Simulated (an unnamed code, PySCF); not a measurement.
System: sum formula AlOCl, charge 0, multiplicity 1. SMILES: [O]=[Al][Cl]
Coordinates optimised at B3LYP-D3(BJ)/def2-TZVP (unnamed code):
```xyz
3

Al     0.0000     0.0000    -0.5886
O      0.0000     0.0000    -2.1853
Cl     0.0000     0.0000     1.4785
```
Charge 0, spin multiplicity 1.


Wanted: enthalpy of formation at 298 K (from the atomisation energy, B3LYP-D3(BJ)/def2-TZVP harmonic zero-point and thermal terms from PySCF, and the atoms' enthalpies of formation in the G2/97 table; no spin-orbit terms, and no core term in the frozen-core levels), in kJ/mol. Cores are frozen in the correlated levels unless marked. Open shells are spin-unrestricted. Spin-orbit coupling is left out. No relativistic terms. The coupled-cluster limit lacks core correlation, which all-electron functionals hold. CBS marks a two-point X^-3 extrapolation of the correlation energy; Hartree-Fock from the larger set.

```tsv
level	program	enthalpy of formation at 298 K (kJ/mol)
HF/cc-pV(D+d)Z	unnamed code	209.5
```

Q: Estimate the value at CCSD(T)/CBS(cc-pV(T+d)Z,cc-pV(Q+d)Z) as computed with the unnamed code.

A: -246.1 kJ/mol, so HF/cc-pV(D+d)Z differs from it by 455.6 kJ/mol.
